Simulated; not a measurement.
# CH4BF: reaction (reductive elimination), part 2 of 4

Aim: the minimum-energy path and barrier of the reaction (reductive elimination). The ends are relaxed first, then joined by a nudged elastic band. Meant to form: H2–C3; to break: B1–H2, B1–C3. The start is a guess near the saddle point, from which both ends are pulled out.

RKS r2SCANh-D4/def2-SVP. The steps go on from the part before.

## 4. Pulling towards end B

Springs on the bonds that form and break draw the guess towards this end; the thresholds are loose.

The input, input.yaml:

```yaml
crystal:
  periodic: [false, false, false]
  atoms:
    - { symbol: B, position_ang: [0.0, 0.0, 0.0] }
    - { symbol: H, position_ang: [0.6594, 0.0, 1.2237] }
    - { symbol: C, position_ang: [1.7899, 0.0, 0.1905] }
    - { symbol: H, position_ang: [2.1194, -1.0462, 0.0203] }
    - { symbol: H, position_ang: [1.6534, 0.508, -0.7869] }
    - { symbol: H, position_ang: [2.5594, 0.5381, 0.7823] }
    - { symbol: F, position_ang: [-1.1431, 0.0, -0.66] }
basis:
  gaussian: { orbitals: def2-SVP }
hamiltonian:
  xc: r2scanh
  dispersion: d4
relax:
  f_tol: 0.15
  max_steps: 25
  restrain:
    - { distance: [1, 2], at: 1.11, k: 30.0 }
    - { distance: [0, 1], at: 2.39, k: 30.0 }
    - { distance: [0, 2], at: 2.8, k: 30.0 }
```

Command:

```
$ dft run input.yaml --threads 1 --pin off --max-ram 2048MiB --backend cpu --events-out ev --progress --plain --runs-dir out
```

Log:

```text
Warning: RAYON_NUM_THREADS=1 ignored (pool sized by the plan → 1); use --threads N
The last accepted step is kept in <dir> (removed where the run ends without a failure and the disk answers)
Engine: dft, aarch64-unknown-linux-gnu
Functional definition: r2SCANh
  parameter a = 0.1
  parameter k0 = 0.174
  parameter k1 = 0.065
  parameter a1 = 4.9479
  exchange = (1 - a)*r2scan_x(k0 = k0, k1 = k1, a1 = a1) + a*exact_x
  correlation = r2scan_c
694 factors; integrals over basis functions are off by at most 3.4e-4 eV
mean field evaluation 1: about -4478.9731 eV, gradient 4.8e1 eV
mean field evaluation 2: about -4472.1973 eV, gradient 6.5e1 eV
mean field evaluation 4: about -4484.5787 eV, gradient 4.5e0 eV
mean field evaluation 8: about -4484.6251 eV, gradient 2.7e-1 eV
mean field evaluation 16: about -4484.6252 eV, gradient 6.8e-5 eV
mean field -4484.62522037 eV, -164.8069370606 hartree, gradient 6.8e-5 eV, S^2 0.000000; 0 other end points of the search recorded, 0 dependent functions left out
the calculation of the forces begins
reference -4484.62522781 eV, -164.8069373340 hartree; 12, 12 occupied and 50, 50 virtual orbitals, 694 factors
relax step   1: F+E_penalty+E_count = -4484.64316350 eV  Δ(F+E_penalty+E_count) = +0.000e0 eV  max|allowed force component| = 7.482e0 eV/Å  E_restraint = 32.66321187 eV  max|allowed force component, restraints' pulls added| = 4.020e1 eV/Å  Δτ_max = 0.0000 Å  (26 SCF iters, accepted)
  distance H 1 - C 2 = 1.5315 Å
  distance B 0 - H 1 = 1.3901 Å
  distance B 0 - C 2 = 1.8000 Å
these checks for a lower state are left out or cut short: starts, cluster_reference, orbital_swaps, neighbouring_geometries, increment
694 factors; integrals over basis functions are off by at most 4.6e-4 eV
mean field -4482.71371306 eV, -164.7366904623 hartree, gradient 9.9e-6 eV, S^2 0.000000; 0 other end points of the search recorded, 0 dependent functions left out
the calculation of the forces begins
reference -4482.71372108 eV, -164.7366907573 hartree; 12, 12 occupied and 50, 50 virtual orbitals, 694 factors
relax step   2: F+E_penalty+E_count = -4482.73586050 eV  Δ(F+E_penalty+E_count) = +1.907e0 eV  max|allowed force component| = 4.282e0 eV/Å  E_restraint = 17.98084027 eV  max|allowed force component, restraints' pulls added| = 3.807e1 eV/Å  Δτ_max = 0.1946 Å  (51 SCF iters, accepted)
  distance H 1 - C 2 = 1.5271 Å
  distance B 0 - H 1 = 1.6943 Å
  distance B 0 - C 2 = 2.0647 Å
these checks for a lower state are left out or cut short: starts, cluster_reference, orbital_swaps, neighbouring_geometries, increment
694 factors; integrals over basis functions are off by at most 4.2e-4 eV
mean field evaluation 32: about -4483.5440 eV, gradient 1.8e-5 eV
mean field -4483.54397801 eV, -164.7672021364 hartree, gradient 1.2e-5 eV, S^2 0.000000; 0 other end points of the search recorded, 0 dependent functions left out
the calculation of the forces begins
reference -4483.54398625 eV, -164.7672024395 hartree; 12, 12 occupied and 50, 50 virtual orbitals, 694 factors
relax step   3: F+E_penalty+E_count = -4483.56494343 eV  Δ(F+E_penalty+E_count) = -8.291e-1 eV  max|allowed force component| = 1.400e1 eV/Å  E_restraint = 7.53870901 eV  max|allowed force component, restraints' pulls added| = 1.883e1 eV/Å  Δτ_max = 0.1946 Å  (33 SCF iters, accepted)
  distance H 1 - C 2 = 1.4086 Å
  distance B 0 - H 1 = 1.9526 Å
  distance B 0 - C 2 = 2.3287 Å
these checks for a lower state are left out or cut short: starts, cluster_reference, orbital_swaps, neighbouring_geometries, increment
694 factors; integrals over basis functions are off by at most 4.0e-4 eV
mean field -4485.83457516 eV, -164.8513800292 hartree, gradient 2.3e-5 eV, S^2 0.000000; 0 other end points of the search recorded, 0 dependent functions left out
the calculation of the forces begins
reference -4485.83458354 eV, -164.8513803372 hartree; 12, 12 occupied and 50, 50 virtual orbitals, 694 factors
relax step   4: F+E_penalty+E_count = -4485.85366331 eV  Δ(F+E_penalty+E_count) = -2.289e0 eV  max|allowed force component| = 5.739e0 eV/Å  E_restraint = 2.20940506 eV  max|allowed force component, restraints' pulls added| = 1.000e1 eV/Å  Δτ_max = 0.1950 Å  (27 SCF iters, accepted)
  distance H 1 - C 2 = 1.2565 Å
  distance B 0 - H 1 = 2.1873 Å
  distance B 0 - C 2 = 2.5089 Å
these checks for a lower state are left out or cut short: starts, cluster_reference, orbital_swaps, neighbouring_geometries, increment
694 factors; integrals over basis functions are off by at most 4.7e-4 eV
mean field -4487.37529226 eV, -164.9080003385 hartree, gradient 2.0e-5 eV, S^2 0.000000; 0 other end points of the search recorded, 0 dependent functions left out
the calculation of the forces begins
reference -4487.37530069 eV, -164.9080006481 hartree; 12, 12 occupied and 50, 50 virtual orbitals, 694 factors
relax step   5: F+E_penalty+E_count = -4487.39377421 eV  Δ(F+E_penalty+E_count) = -1.540e0 eV  max|allowed force component| = 2.747e0 eV/Å  E_restraint = 0.11347663 eV  max|allowed force component, restraints' pulls added| = 2.747e0 eV/Å  Δτ_max = 0.1946 Å  (32 SCF iters, accepted)
  distance H 1 - C 2 = 1.0992 Å
  distance B 0 - H 1 = 2.3602 Å
  distance B 0 - C 2 = 2.7190 Å
these checks for a lower state are left out or cut short: starts, cluster_reference, orbital_swaps, neighbouring_geometries, increment
694 factors; integrals over basis functions are off by at most 4.5e-4 eV
mean field -4487.99104473 eV, -164.9306288241 hartree, gradient 2.1e-5 eV, S^2 0.000000; 0 other end points of the search recorded, 0 dependent functions left out
the calculation of the forces begins
reference -4487.99105297 eV, -164.9306291270 hartree; 12, 12 occupied and 50, 50 virtual orbitals, 694 factors
relax step   6: F+E_penalty+E_count = -4488.00927431 eV  Δ(F+E_penalty+E_count) = -6.155e-1 eV  max|allowed force component| = 1.553e0 eV/Å  E_restraint = 0.04687159 eV  max|allowed force component, restraints' pulls added| = 9.472e-1 eV/Å  Δτ_max = 0.1940 Å  (31 SCF iters, accepted)
  distance H 1 - C 2 = 1.0926 Å
  distance B 0 - H 1 = 2.4052 Å
  distance B 0 - C 2 = 2.8509 Å
these checks for a lower state are left out or cut short: starts, cluster_reference, orbital_swaps, neighbouring_geometries, increment
694 factors; integrals over basis functions are off by at most 4.4e-4 eV
mean field evaluation 64: about -4488.0774 eV, gradient 2.5e-5 eV
mean field -4488.07744982 eV, -164.9338041528 hartree, gradient 2.4e-5 eV, S^2 0.000000; 0 other end points of the search recorded, 0 dependent functions left out
the calculation of the forces begins
reference -4488.07745803 eV, -164.9338044545 hartree; 12, 12 occupied and 50, 50 virtual orbitals, 694 factors
relax step   7: F+E_penalty+E_count = -4488.09587730 eV  Δ(F+E_penalty+E_count) = -8.660e-2 eV  max|allowed force component| = 1.089e0 eV/Å  E_restraint = 0.03699232 eV  max|allowed force component, restraints' pulls added| = 7.796e-1 eV/Å  Δτ_max = 0.2000 Å  (26 SCF iters, accepted)
  distance H 1 - C 2 = 1.0968 Å
  distance B 0 - H 1 = 2.4181 Å
  distance B 0 - C 2 = 2.8387 Å
these checks for a lower state are left out or cut short: starts, cluster_reference, orbital_swaps, neighbouring_geometries, increment
694 factors; integrals over basis functions are off by at most 4.5e-4 eV
mean field -4488.10940684 eV, -164.9349785516 hartree, gradient 1.9e-5 eV, S^2 0.000000; 0 other end points of the search recorded, 0 dependent functions left out
the calculation of the forces begins
reference -4488.10941493 eV, -164.9349788488 hartree; 12, 12 occupied and 50, 50 virtual orbitals, 694 factors
relax step   8: F+E_penalty+E_count = -4488.12808309 eV  Δ(F+E_penalty+E_count) = -3.221e-2 eV  max|allowed force component| = 1.058e0 eV/Å  E_restraint = 0.01936790 eV  max|allowed force component, restraints' pulls added| = 1.022e0 eV/Å  Δτ_max = 0.1915 Å  (31 SCF iters, accepted)
  distance H 1 - C 2 = 1.1000 Å
  distance B 0 - H 1 = 2.4119 Å
  distance B 0 - C 2 = 2.8267 Å
these checks for a lower state are left out or cut short: starts, cluster_reference, orbital_swaps, neighbouring_geometries, increment
694 factors; integrals over basis functions are off by at most 4.9e-4 eV
mean field -4488.13849646 eV, -164.9360475753 hartree, gradient 2.0e-5 eV, S^2 0.000000; 0 other end points of the search recorded, 0 dependent functions left out
the calculation of the forces begins
reference -4488.13850453 eV, -164.9360478718 hartree; 12, 12 occupied and 50, 50 virtual orbitals, 694 factors
relax step   9: F+E_penalty+E_count = -4488.15742124 eV  Δ(F+E_penalty+E_count) = -2.934e-2 eV  max|allowed force component| = 1.282e0 eV/Å  E_restraint = 0.01142735 eV  max|allowed force component, restraints' pulls added| = 1.257e0 eV/Å  Δτ_max = 0.1925 Å  (32 SCF iters, accepted)
  distance H 1 - C 2 = 1.0990 Å
  distance B 0 - H 1 = 2.4074 Å
  distance B 0 - C 2 = 2.8183 Å
these checks for a lower state are left out or cut short: starts, cluster_reference, orbital_swaps, neighbouring_geometries, increment
694 factors; integrals over basis functions are off by at most 4.4e-4 eV
mean field -4488.16500730 eV, -164.9370218307 hartree, gradient 2.2e-5 eV, S^2 0.000000; 0 other end points of the search recorded, 0 dependent functions left out
the calculation of the forces begins
reference -4488.16501541 eV, -164.9370221287 hartree; 12, 12 occupied and 50, 50 virtual orbitals, 694 factors
relax step  10: F+E_penalty+E_count = -4488.18413037 eV  Δ(F+E_penalty+E_count) = -2.671e-2 eV  max|allowed force component| = 1.048e0 eV/Å  E_restraint = 0.02024142 eV  max|allowed force component, restraints' pulls added| = 1.113e0 eV/Å  Δτ_max = 0.1948 Å  (32 SCF iters, accepted)
  distance H 1 - C 2 = 1.0921 Å
  distance B 0 - H 1 = 2.4124 Å
  distance B 0 - C 2 = 2.8230 Å
these checks for a lower state are left out or cut short: starts, cluster_reference, orbital_swaps, neighbouring_geometries, increment
694 factors; integrals over basis functions are off by at most 4.2e-4 eV
mean field evaluation 96: about -4488.1862 eV, gradient 1.3e-5 eV
mean field -4488.18616016 eV, -164.9377991842 hartree, gradient 1.3e-5 eV, S^2 0.000000; 0 other end points of the search recorded, 0 dependent functions left out
the calculation of the forces begins
reference -4488.18616832 eV, -164.9377994838 hartree; 12, 12 occupied and 50, 50 virtual orbitals, 694 factors
relax step  11: F+E_penalty+E_count = -4488.20532836 eV  Δ(F+E_penalty+E_count) = -2.120e-2 eV  max|allowed force component| = 4.217e-1 eV/Å  E_restraint = 0.00897139 eV  max|allowed force component, restraints' pulls added| = 4.349e-1 eV/Å  Δτ_max = 0.1307 Å  (26 SCF iters, accepted)
  distance H 1 - C 2 = 1.1011 Å
  distance B 0 - H 1 = 2.3976 Å
  distance B 0 - C 2 = 2.8215 Å
these checks for a lower state are left out or cut short: starts, cluster_reference, orbital_swaps, neighbouring_geometries, increment
694 factors; integrals over basis functions are off by at most 4.2e-4 eV
mean field -4488.18819842 eV, -164.9378740888 hartree, gradient 2.5e-5 eV, S^2 0.000000; 0 other end points of the search recorded, 0 dependent functions left out
the calculation of the forces begins
reference -4488.18820653 eV, -164.9378743869 hartree; 12, 12 occupied and 50, 50 virtual orbitals, 694 factors
relax step  12: F+E_penalty+E_count = -4488.20738277 eV  Δ(F+E_penalty+E_count) = -2.054e-3 eV  max|allowed force component| = 4.694e-1 eV/Å  E_restraint = 0.00326447 eV  max|allowed force component, restraints' pulls added| = 7.758e-2 eV/Å  Δτ_max = 0.0470 Å  (26 SCF iters, accepted)
  distance H 1 - C 2 = 1.1026 Å
  distance B 0 - H 1 = 2.3919 Å
  distance B 0 - C 2 = 2.8126 Å
694 factors; integrals over basis functions are off by at most 4.2e-4 eV
mean field -4488.18819842 eV, -164.9378740888 hartree, gradient 2.5e-5 eV, S^2 0.000000; 1 other end points of the search recorded, 0 dependent functions left out
the calculation of the forces begins
reference -4488.18820653 eV, -164.9378743869 hartree; 12, 12 occupied and 50, 50 virtual orbitals, 694 factors
Total energy: -4488.20739088 eV, -164.9385793985 hartree
Atom 0 at    -0.907790    -0.361373     0.182434 Å, force    -0.469399    -0.098419     0.035217 eV/Å
Atom 1 at     1.183224     0.249447     1.170270 Å, force     0.187245    -0.011994    -0.151768 eV/Å
Atom 2 at     1.866072     0.083023     0.320676 Å, force     0.238563     0.084210     0.251719 eV/Å
Atom 3 at     1.764944    -0.952165    -0.025012 Å, force     0.011515    -0.010877    -0.019412 eV/Å
Atom 4 at     1.628391     0.775162    -0.493287 Å, force     0.011783     0.020262    -0.024316 eV/Å
Atom 5 at     2.898237     0.250984     0.653255 Å, force     0.012944     0.001220    -0.014156 eV/Å
Atom 6 at    -0.794679    -0.045180    -1.038435 Å, force     0.007349     0.015599    -0.077285 eV/Å
Dipole moment:     0.141296     0.081296    -0.216915 e Å
```

Run time: 35 s. Hardware: 1 thread of Arm Neoverse V1, shared host; peak memory 0.14 GiB.

Relaxation path:

```
step  energy from step 1 (eV)  largest force component (eV/Å)
   1                   0.0000                          7.4817
   2                   1.9073                          4.2818
   3                   1.0782                         14.0003
   4                  -1.2105                          5.7395
   5                  -2.7506                          2.7471
   6                  -3.3661                          1.5534
   7                  -3.4527                          1.0890
   8                  -3.4849                          1.0577
   9                  -3.5143                          1.2818
  10                  -3.5410                          1.0475
  11                  -3.5622                          0.4217
  12                  -3.5642                          0.4694
```

Step 1 is the start. Energies and forces in the table leave out the springs, which the log lists apart; the run stops on the force with the springs' pull added.

After: Bond lengths: H2–C3 1.103 Å, C3–H4 1.096 Å, C3–H5 1.095 Å, C3–H6 1.097 Å, B1–F7 1.266 Å. Angles: H2–C3–H4 109.2°, H2–C3–H5 110.1°, H2–C3–H6 109.0°, H4–C3–H5 110.0°, H4–C3–H6 109.1°, H5–C3–H6 109.4°.

Pairs that crossed the distance rule for bonds on the way: came closer H2–C3; moved apart B1–C3.

## 5. End point B

It starts where the restrained run ended.

The input, input.yaml:

```yaml
crystal:
  periodic: [false, false, false]
  atoms:
    - { symbol: B, position_ang: [-0.90779, -0.361373, 0.182434] }
    - { symbol: H, position_ang: [1.183224, 0.249447, 1.17027] }
    - { symbol: C, position_ang: [1.866072, 0.083023, 0.320676] }
    - { symbol: H, position_ang: [1.764944, -0.952165, -0.025012] }
    - { symbol: H, position_ang: [1.628391, 0.775162, -0.493287] }
    - { symbol: H, position_ang: [2.898237, 0.250984, 0.653255] }
    - { symbol: F, position_ang: [-0.794679, -0.04518, -1.038435] }
basis:
  gaussian: { orbitals: def2-SVP }
hamiltonian:
  xc: r2scanh
  dispersion: d4
relax:
  f_tol: 0.03
  max_steps: 50
```

Command:

```
$ dft run input.yaml --threads 1 --pin off --max-ram 2048MiB --backend cpu --events-out ev --progress --plain --runs-dir out
```

Log, shortened:

```text
Warning: RAYON_NUM_THREADS=1 ignored (pool sized by the plan → 1); use --threads N
[...]
[... 1 set-up line as earlier in the session ...]
[...]
684 factors; integrals over basis functions are off by at most 4.6e-4 eV
[...]
mean field -4488.18820519 eV, -164.9378743377 hartree, gradient 3.0e-5 eV, S^2 0.000000; 0 other end points of the search recorded, 0 dependent functions left out
[...]
reference -4488.18821333 eV, -164.9378746365 hartree; 12, 12 occupied and 50, 50 virtual orbitals, 684 factors
[...]
Atom 2 at     2.028360     0.112937     0.354880 Å, force    -0.001323    -0.000091    -0.000794 eV/Å
Atom 3 at     1.907671    -0.891315    -0.067877 Å, force     0.000257     0.001638     0.000776 eV/Å
Atom 4 at     1.771335     0.862373    -0.402688 Å, force     0.000364    -0.000758     0.001699 eV/Å
Atom 5 at     3.069392     0.253128     0.667569 Å, force    -0.000682    -0.000176     0.000024 eV/Å
Atom 6 at    -0.964163    -0.280038    -1.064865 Å, force    -0.008761    -0.000842     0.017086 eV/Å
Dipole moment:     0.135893     0.003579    -0.219391 e Å
```

It took 45 s on 1 thread of Arm Neoverse V1, shared host; peak memory 0.14 GiB.

Relaxation path:

```
step  energy from step 1 (eV)  largest force component (eV/Å)
   1                   0.0000                          0.4697
   2                  -0.0701                          0.7613
   3                  -0.0927                          1.2671
   4                  -0.1199                          0.4526
   5                  -0.1221                          0.1310
   6                  -0.1228                          0.0722
   7                  -0.1235                          0.0203
   8                  -0.1236                          0.0612
   9                  -0.1238                          0.0034
  10                  -0.1238                          0.0574
  11                  -0.1239                          0.0847
  12                  -0.1240                          0.0358
  13                  -0.1241                          0.0013
 14x                  -0.1240                          0.1325
  15                  -0.1241                          0.0330
  16                  -0.1241                          0.0651
  17                  -0.1242                          0.0171
```

Step 1 is the start. 1 step was tried and not accepted (14; marked x where the table lists them).

After: Bond lengths: H2–C3 1.097 Å, C3–H4 1.096 Å, C3–H5 1.096 Å, C3–H6 1.096 Å, B1–F7 1.264 Å. Angles: H2–C3–H4 109.6°, H2–C3–H5 109.6°, H2–C3–H6 109.3°, H4–C3–H5 109.5°, H4–C3–H6 109.4°, H5–C3–H6 109.4°.

(Continued in part 3 of 4.)
